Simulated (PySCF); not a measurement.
# NH3: NMR shifts at several levels of theory, part 2 of 2

PySCF 2.14.0. Atoms count from 0. Earlier steps stand in the parts before.

## Step 8: Nuclear shieldings: BP86/aug-cc-pVDZ

Job settings and geometry (Å):

```
{"job": {"kind": "nmr", "xc": "BP86", "basis": "aug-cc-pVDZ", "pop": false}, "charge": 0, "multiplicity": 1}
N      0.005567     0.002694     0.269341
H      0.924501    -0.196064    -0.106804
H     -0.630350    -0.700539    -0.086466
H     -0.289484     0.898682    -0.098925
```

Level: GIAO BP86/aug-cc-pVDZ NMR shielding, non-relativistic, gas phase.

The log of the run:

```text
coarse grid: 2928 points
cycle   1  E = -56.5195001613  dE = -4.872e-02  |g| = 4.571e-01  |ddm| = 3.394e+00
cycle   2  E = -56.3830340784  dE =  1.365e-01  |g| = 8.833e-01  |ddm| = 1.554e+00
cycle   3  E = -56.5673514210  dE = -1.843e-01  |g| = 2.032e-02  |ddm| = 1.035e+00
cycle   4  E = -56.5674650541  dE = -1.136e-04  |g| = 5.246e-03  |ddm| = 5.237e-02
cycle   5  E = -56.5674708601  dE = -5.806e-06  |g| = 1.072e-03  |ddm| = 6.925e-03
final grid: 27112 points
cycle   6  E = -56.5690948919  dE = -8.321e-06  |g| = 3.986e-03  |ddm| = 2.876e-02
cycle   7  E = -56.5690870655  dE =  7.826e-06  |g| = 7.163e-03  |ddm| = 1.361e-02
cycle   8  E = -56.5690981629  dE = -1.110e-05  |g| = 2.741e-04  |ddm| = 8.907e-03
cycle   9  E = -56.5690981807  dE = -1.776e-08  |g| = 2.088e-05  |ddm| = 2.902e-04
cycle  10  E = -56.5690981808  dE = -1.189e-10  |g| = 1.775e-06  |ddm| = 4.236e-05
converged SCF energy = -56.5690981808

GIAO shielding tensors (ppm)
atom      isotropic    diamagn.    paramagn.     s11        s22        s33       span
  0 N      269.561     285.273     -15.712    241.506    283.581    283.596     42.090
  1 H       31.946      29.782       2.164     26.573     27.551     41.714     15.141
  2 H       31.943      29.777       2.166     26.572     27.547     41.709     15.138
  3 H       31.944      29.780       2.164     26.572     27.548     41.710     15.138
```

Run time: 0.6 s. Hardware: 1 thread, shared host.

In short: δ N0 0.0, H1 -0.10 ppm (means over like atoms).

## Step 9: Nuclear shieldings: OPBE/aug-cc-pVDZ

Job settings and geometry (Å):

```
{"job": {"kind": "nmr", "xc": "OPBE", "basis": "aug-cc-pVDZ", "pop": false}, "charge": 0, "multiplicity": 1}
N      0.005567     0.002694     0.269341
H      0.924501    -0.196064    -0.106804
H     -0.630350    -0.700539    -0.086466
H     -0.289484     0.898682    -0.098925
```

Method: GIAO OPBE/aug-cc-pVDZ NMR shielding, non-relativistic, gas phase.

The log of the run:

```text
coarse grid: 2928 points
cycle   1  E = -56.5058942474  dE = -6.133e-02  |g| = 4.391e-01  |ddm| = 3.337e+00
cycle   2  E = -56.3825369322  dE =  1.234e-01  |g| = 8.290e-01  |ddm| = 1.504e+00
cycle   3  E = -56.5506152571  dE = -1.681e-01  |g| = 1.983e-02  |ddm| = 9.953e-01
cycle   4  E = -56.5507161456  dE = -1.009e-04  |g| = 4.974e-03  |ddm| = 4.154e-02
cycle   5  E = -56.5507219260  dE = -5.780e-06  |g| = 7.841e-04  |ddm| = 8.403e-03
final grid: 27112 points
cycle   6  E = -56.5478992087  dE = -1.720e-05  |g| = 7.726e-03  |ddm| = 5.255e-02
cycle   7  E = -56.5478730143  dE =  2.619e-05  |g| = 1.326e-02  |ddm| = 2.560e-02
cycle   8  E = -56.5479123281  dE = -3.931e-05  |g| = 4.586e-04  |ddm| = 1.651e-02
cycle   9  E = -56.5479123788  dE = -5.069e-08  |g| = 1.822e-05  |ddm| = 4.730e-04
cycle  10  E = -56.5479123789  dE = -1.057e-10  |g| = 4.030e-06  |ddm| = 4.341e-05
converged SCF energy = -56.5479123789

GIAO shielding tensors (ppm)
atom      isotropic    diamagn.    paramagn.     s11        s22        s33       span
  0 N      271.623     298.042     -26.419    243.331    285.761    285.776     42.446
  1 H       31.932      30.683       1.248     26.505     27.467     41.823     15.318
  2 H       31.929      30.681       1.248     26.503     27.464     41.819     15.315
  3 H       31.929      30.682       1.247     26.504     27.464     41.820     15.316
```

It took 0.6 s on 1 thread, shared host.

This run: δ N0 0.0, H1 -0.14 ppm (means over like atoms).

## Step 10: Shielding tensors: KT2/aug-cc-pVDZ

Job settings and geometry (Å):

```
{"job": {"kind": "nmr", "xc": "KT2", "basis": "aug-cc-pVDZ", "pop": false}, "charge": 0, "multiplicity": 1}
N      0.005567     0.002694     0.269341
H      0.924501    -0.196064    -0.106804
H     -0.630350    -0.700539    -0.086466
H     -0.289484     0.898682    -0.098925
```

Level: GIAO KT2/aug-cc-pVDZ NMR shielding, non-relativistic, gas phase.

The log of the run:

```text
coarse grid: 2928 points
cycle   1  E = -57.3717405808  dE = -4.969e-02  |g| = 4.452e-01  |ddm| = 3.444e+00
cycle   2  E = -57.2528807475  dE =  1.189e-01  |g| = 8.243e-01  |ddm| = 1.535e+00
cycle   3  E = -57.4184811274  dE = -1.656e-01  |g| = 1.624e-02  |ddm| = 1.002e+00
cycle   4  E = -57.4185614102  dE = -8.028e-05  |g| = 4.366e-03  |ddm| = 4.184e-02
cycle   5  E = -57.4185656416  dE = -4.231e-06  |g| = 9.629e-04  |ddm| = 5.422e-03
final grid: 27112 points
cycle   6  E = -57.4172839768  dE = -2.909e-05  |g| = 4.395e-03  |ddm| = 5.694e-02
cycle   7  E = -57.4172749566  dE =  9.020e-06  |g| = 7.688e-03  |ddm| = 1.519e-02
cycle   8  E = -57.4172883172  dE = -1.336e-05  |g| = 2.173e-04  |ddm| = 9.724e-03
cycle   9  E = -57.4172883282  dE = -1.093e-08  |g| = 1.807e-05  |ddm| = 2.661e-04
cycle  10  E = -57.4172883283  dE = -9.589e-11  |g| = 2.319e-06  |ddm| = 3.124e-05
converged SCF energy = -57.4172883283

GIAO shielding tensors (ppm)
atom      isotropic    diamagn.    paramagn.     s11        s22        s33       span
  0 N      270.697     283.881     -13.184    244.023    284.027    284.042     40.019
  1 H       31.964      29.808       2.156     26.568     27.562     41.763     15.195
  2 H       31.961      29.803       2.158     26.567     27.558     41.759     15.192
  3 H       31.962      29.806       2.156     26.567     27.559     41.760     15.193
```

It took 0.6 s on 1 thread, shared host.

Key values: δ N0 0.0, H1 -0.15 ppm (means over like atoms).

## Step 11: Shielding tensors: KT3/aug-cc-pVDZ

Job settings and geometry (Å):

```
{"job": {"kind": "nmr", "xc": "KT3", "basis": "aug-cc-pVDZ", "pop": false}, "charge": 0, "multiplicity": 1}
N      0.005567     0.002694     0.269341
H      0.924501    -0.196064    -0.106804
H     -0.630350    -0.700539    -0.086466
H     -0.289484     0.898682    -0.098925
```

With the program's defaults for keys left out, this is: GIAO KT3/aug-cc-pVDZ NMR shielding, non-relativistic, gas phase.

The log of the run:

```text
coarse grid: 2928 points
cycle   1  E = -57.3262771550  dE = -5.199e-02  |g| = 4.603e-01  |ddm| = 3.494e+00
cycle   2  E = -57.1852654871  dE =  1.410e-01  |g| = 8.726e-01  |ddm| = 1.625e+00
cycle   3  E = -57.3760480351  dE = -1.908e-01  |g| = 1.941e-02  |ddm| = 1.072e+00
cycle   4  E = -57.3761602594  dE = -1.122e-04  |g| = 4.287e-03  |ddm| = 3.547e-02
cycle   5  E = -57.3761645847  dE = -4.325e-06  |g| = 8.162e-04  |ddm| = 7.512e-03
final grid: 27112 points
cycle   6  E = -57.3741606763  dE = -3.230e-05  |g| = 1.594e-03  |ddm| = 5.964e-02
cycle   7  E = -57.3741605103  dE =  1.661e-07  |g| = 1.819e-03  |ddm| = 4.050e-03
cycle   8  E = -57.3741612009  dE = -6.907e-07  |g| = 5.182e-04  |ddm| = 2.846e-03
cycle   9  E = -57.3741612640  dE = -6.309e-08  |g| = 2.183e-05  |ddm| = 6.397e-04
cycle  10  E = -57.3741612641  dE = -1.277e-10  |g| = 2.685e-06  |ddm| = 3.791e-05
converged SCF energy = -57.3741612641

GIAO shielding tensors (ppm)
atom      isotropic    diamagn.    paramagn.     s11        s22        s33       span
  0 N      268.480     287.625     -19.145    241.288    282.068    282.084     40.796
  1 H       32.037      30.268       1.769     26.701     27.729     41.683     14.982
  2 H       32.034      30.264       1.770     26.699     27.725     41.678     14.979
  3 H       32.035      30.267       1.768     26.700     27.726     41.679     14.979
```

It took 0.6 s on 1 thread, shared host.

This run: δ N0 0.0, H1 -0.06 ppm (means over like atoms).

## Step 12: NMR shieldings: B97-D/aug-cc-pVDZ

Job settings and geometry (Å):

```
{"job": {"kind": "nmr", "xc": "B97-D", "basis": "aug-cc-pVDZ", "pop": false}, "charge": 0, "multiplicity": 1}
N      0.005567     0.002694     0.269341
H      0.924501    -0.196064    -0.106804
H     -0.630350    -0.700539    -0.086466
H     -0.289484     0.898682    -0.098925
```

Method: GIAO B97-D/aug-cc-pVDZ NMR shielding, non-relativistic, gas phase.

The log of the run:

```text
coarse grid: 2928 points
cycle   1  E = -56.4883377692  dE = -5.137e-02  |g| = 4.522e-01  |ddm| = 3.432e+00
cycle   2  E = -56.3569508097  dE =  1.314e-01  |g| = 8.625e-01  |ddm| = 1.548e+00
cycle   3  E = -56.5356297104  dE = -1.787e-01  |g| = 2.053e-02  |ddm| = 1.030e+00
cycle   4  E = -56.5357407656  dE = -1.111e-04  |g| = 4.930e-03  |ddm| = 3.813e-02
cycle   5  E = -56.5357464233  dE = -5.658e-06  |g| = 8.849e-04  |ddm| = 5.754e-03
final grid: 27112 points
cycle   6  E = -56.5354574749  dE = -9.730e-06  |g| = 3.713e-03  |ddm| = 3.228e-02
cycle   7  E = -56.5354507530  dE =  6.722e-06  |g| = 6.640e-03  |ddm| = 1.275e-02
cycle   8  E = -56.5354605285  dE = -9.776e-06  |g| = 2.028e-04  |ddm| = 8.257e-03
cycle   9  E = -56.5354605378  dE = -9.320e-09  |g| = 1.686e-05  |ddm| = 2.396e-04
cycle  10  E = -56.5354605379  dE = -8.478e-11  |g| = 1.703e-06  |ddm| = 3.311e-05
converged SCF energy = -56.5354605379

GIAO shielding tensors (ppm)
atom      isotropic    diamagn.    paramagn.     s11        s22        s33       span
  0 N      267.822     288.211     -20.389    239.739    281.856    281.872     42.132
  1 H       32.007      30.140       1.867     26.678     27.703     41.641     14.963
  2 H       32.004      30.136       1.868     26.676     27.700     41.636     14.960
  3 H       32.005      30.138       1.867     26.677     27.700     41.637     14.960
```

Run time: 0.6 s. Hardware: 1 thread, shared host.

This run: δ N0 0.0, H1 0.01 ppm (means over like atoms).

## Step 13: Nuclear shieldings: B3LYP/aug-cc-pVDZ

Job settings and geometry (Å):

```
{"job": {"kind": "nmr", "xc": "B3LYP", "basis": "aug-cc-pVDZ", "pop": false}, "charge": 0, "multiplicity": 1}
N      0.005567     0.002694     0.269341
H      0.924501    -0.196064    -0.106804
H     -0.630350    -0.700539    -0.086466
H     -0.289484     0.898682    -0.098925
```

Level: GIAO B3LYP/aug-cc-pVDZ NMR shielding, non-relativistic, gas phase.

The log of the run:

```text
coarse grid: 2928 points
cycle   1  E = -56.5328283208  dE = -7.307e-02  |g| = 3.930e-01  |ddm| = 3.328e+00
cycle   2  E = -56.4860611831  dE =  4.677e-02  |g| = 6.005e-01  |ddm| = 1.168e+00
cycle   3  E = -56.5682470087  dE = -8.219e-02  |g| = 1.661e-02  |ddm| = 7.245e-01
cycle   4  E = -56.5683132566  dE = -6.625e-05  |g| = 2.861e-03  |ddm| = 2.670e-02
cycle   5  E = -56.5683150509  dE = -1.794e-06  |g| = 4.371e-04  |ddm| = 3.416e-03
final grid: 27112 points
cycle   6  E = -56.5707286303  dE = -4.528e-06  |g| = 3.876e-03  |ddm| = 2.026e-02
cycle   7  E = -56.5707246115  dE =  4.019e-06  |g| = 5.825e-03  |ddm| = 1.213e-02
cycle   8  E = -56.5707318887  dE = -7.277e-06  |g| = 6.374e-05  |ddm| = 7.273e-03
cycle   9  E = -56.5707318897  dE = -1.004e-09  |g| = 1.851e-05  |ddm| = 8.712e-05
cycle  10  E = -56.5707318898  dE = -9.349e-11  |g| = 1.939e-06  |ddm| = 2.533e-05
converged SCF energy = -56.5707318898

GIAO shielding tensors (ppm)
atom      isotropic    diamagn.    paramagn.     s11        s22        s33       span
  0 N      268.772     284.917     -16.145    241.265    282.517    282.534     41.269
  1 H       31.883      29.836       2.048     26.458     27.466     41.726     15.267
  2 H       31.880      29.831       2.049     26.457     27.462     41.721     15.264
  3 H       31.881      29.834       2.048     26.458     27.463     41.723     15.265
```

Wall time 0.5 s (1 thread, shared host).

Key values: δ N0 0.0, H1 0.12 ppm (means over like atoms).

## Step 14: Side by side: NMR shifts

Isotropic shieldings (ppm), means over like atoms, with basis size and wall time:

```csv
run,H1,N0,functions,time
X3LYP/cc-pVTZ,31.94,267.0,72,0.7 s
PW91/cc-pVTZ,32.00,268.2,72,0.9 s
HF/aug-cc-pVDZ,31.79,270.6,50,0.1 s
LDA/aug-cc-pVDZ,31.54,276.0,50,0.4 s
PBE/aug-cc-pVDZ,31.90,270.7,50,0.6 s
BLYP/aug-cc-pVDZ,31.97,267.6,50,0.6 s
BP86/aug-cc-pVDZ,31.94,269.6,50,0.6 s
OPBE/aug-cc-pVDZ,31.93,271.6,50,0.6 s
KT2/aug-cc-pVDZ,31.96,270.7,50,0.6 s
KT3/aug-cc-pVDZ,32.04,268.5,50,0.6 s
B97-D/aug-cc-pVDZ,32.01,267.8,50,0.6 s
B3LYP/aug-cc-pVDZ,31.88,268.8,50,0.5 s
```

## Step 15: Summary of results

This closing draws on all 2 parts.

| quantity | value |
| --- | --- |
| ¹H shifts against TMS (X3LYP/cc-pVTZ, means over atoms taken as alike) | -0.06 ppm |
| shieldings of N (X3LYP/cc-pVTZ) | N0 267.0 ppm |
| range of the shielding of N0 | 267.0 to 276.0 ppm |

Single values in the summary come from the first run of each kind that ended normally (X3LYP/cc-pVTZ), which need not be the best level. At X3LYP/cc-pVTZ: Shielding is most anisotropic at N0 (span 57 ppm, paramagnetic term -43 ppm). In ppm, N0 moves most: its shielding spreads over 8.9 ppm, from 267.0 (X3LYP/cc-pVTZ) to 276.0 (LDA/aug-cc-pVDZ).
